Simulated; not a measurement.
Run this with the program's Python interface and show what comes out.

The script, `c2h5no.py`:
```python
import dft as az

params = {
    "basis": "def2-SVPD",
    "functional": "r2scan0",
}


def energy(molecule, charge=0, unpaired=0):
    calc = (
        molecule.calculation()
        .basis(gaussian=params["basis"])
        .functional(params["functional"])
    )
    if charge:
        calc = calc.charge(charge)
    if unpaired:
        calc = calc.spin("collinear", total=unpaired)
    return calc.run().report["free_energy_ev"]


def main() -> None:
    geometry_ang = [
        ("C", (-0.1068, 0.7704, -0.6052)),
        ("N", (0.6266, -0.4018, -0.4703)),
        ("C", (-0.2675, -0.792, 0.6165)),
        ("O", (-1.0954, 0.207, 0.1802)),
        ("H", (-0.4902, 1.0234, -1.6511)),
        ("H", (0.2544, 1.7272, -0.1432)),
        ("H", (1.6158, -0.2248, -0.1827)),
        ("H", (-0.5938, -1.7918, 0.5612)),
        ("H", (0.1454, -0.5639, 1.6774)),
    ]
    mol = az.Crystal.molecule()
    for symbol, xyz in geometry_ang:
        mol = mol.atom(symbol, xyz)

    parent = energy(mol, 0, 0)
    cation = energy(mol, 1, 1)
    print(f"E(N)   = {parent:.5f} eV")
    print(f"E(N-1) = {cation:.5f} eV  (1 unpaired)")
    print(f"vertical ionisation energy {cation - parent:.3f} eV")
    anion = energy(mol, -1, 1)
    print(f"E(N+1) = {anion:.5f} eV  (1 unpaired)")
    print(f"vertical electron affinity {parent - anion:.3f} eV" + ("" if anion < parent else " (unbound in this basis)"))
    print(f"fundamental gap IP - EA = {cation + anion - 2 * parent:.3f} eV")


if __name__ == "__main__":
    main()
```

```console
$ python c2h5no.py
E(N)   = -5682.60219 eV
E(N-1) = -5673.46890 eV  (1 unpaired)
vertical ionisation energy 9.133 eV
E(N+1) = -5680.71200 eV  (1 unpaired)
vertical electron affinity -1.890 eV (unbound in this basis)
fundamental gap IP - EA = 11.023 eV
```

At this unrelaxed geometry removing an electron costs 9.13 eV and an added one is unbound in this basis (by 1.89 eV).

Caveats:
- Total energies depend on the basis set; only differences at equal settings carry meaning.
- The geometry is a force-field or estimated start, not a minimum of this method, and the basis set is short of its limit. All parts are taken at fixed geometry, without zero-point energy. At an unrelaxed start these energies can be a whole eV from those at the minimum, and a small affinity can change sign.
- A negative electron affinity means that the anion is unbound here; its size hangs on the basis and tends to about zero as the basis grows, and so does its part in any gap built on it.
- It ran for 41 s on 1 thread of Arm Neoverse V1 (shared host), peak memory 0.37 GiB.
